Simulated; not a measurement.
A run for the program: R-RI-MP2/aug-cc-pVTZ on CH4O (SMILES CO) with ghost functions, monomers drawn apart or pushed together. Files ending in .json are basis or fitting sets from the Basis Set Exchange.

Input:
```yaml
crystal:
  periodic: [false, false, false]
  atoms:
    - {symbol: C, position_ang: [-0.10802838, -0.10785649, 5.78872935]}
    - {symbol: O, position_ang: [-0.20833501, 0.93861830, 4.81701309]}
    - {symbol: H, position_ang: [0.24612800, 0.28037347, 6.74598130]}
    - {symbol: H, position_ang: [0.62052876, -0.81893418, 5.40534008]}
    - {symbol: H, position_ang: [-1.06347017, -0.61902971, 5.92845784]}
    - {symbol: H, position_ang: [-0.85786043, 1.58803567, 5.10506638]}
basis:
  gaussian:
    orbitals: aug-cc-pVTZ
    fitting: {mean_field: def2-universal-JKFIT, correlation: aug-cc-pVTZ-RIFIT.json}
    ghost_atoms:
      - {symbol: C, position_ang: [-0.11277620, -0.62852428, -0.25597982]}
      - {symbol: N, position_ang: [-0.13684190, -0.18249042, 0.81773471]}
      - {symbol: H, position_ang: [-0.16687266, 0.19862720, 1.76612103]}
magnetization: {spin_polarized: false}
correlation: {method: mp2, electrons: outside_noble_gas}
scf: {lower_state_search: off}
```

The head of its log:

```
WARN dft: RAYON_NUM_THREADS=1 ignored (pool sized by the plan → 1); use --threads N
Functional definition: HF
these checks for a lower state are left out or cut short: stability, starts, cluster_reference, orbital_swaps, neighbouring_geometries, increment
integrals: 0.27 GiB planned
394 factors; integrals over basis functions are off by at most 9.5e-1 eV
mean field: 0.48 GiB planned
mean field evaluation 1: about -3129.8590 eV, gradient 3.1e1 eV
mean field evaluation 2: about -3131.2608 eV, gradient 1.8e1 eV
mean field evaluation 4: about -3131.8038 eV, gradient 6.7e-1 eV
mean field -3131.80521968 eV, -115.0917190095 hartree, gradient 1.3e-6 eV, S^2 0.000000; 0 other end points of the search recorded, 0 dependent functions left out
2 core orbitals not correlated
654 factors; their error is unknown
reference -3131.80521968 eV, -115.0917190095 hartree; 7, 7 occupied and 290, 290 virtual orbitals, 654 factors
```

Problem. Predict the final total energy.

Solution. -115.5288 hartree.
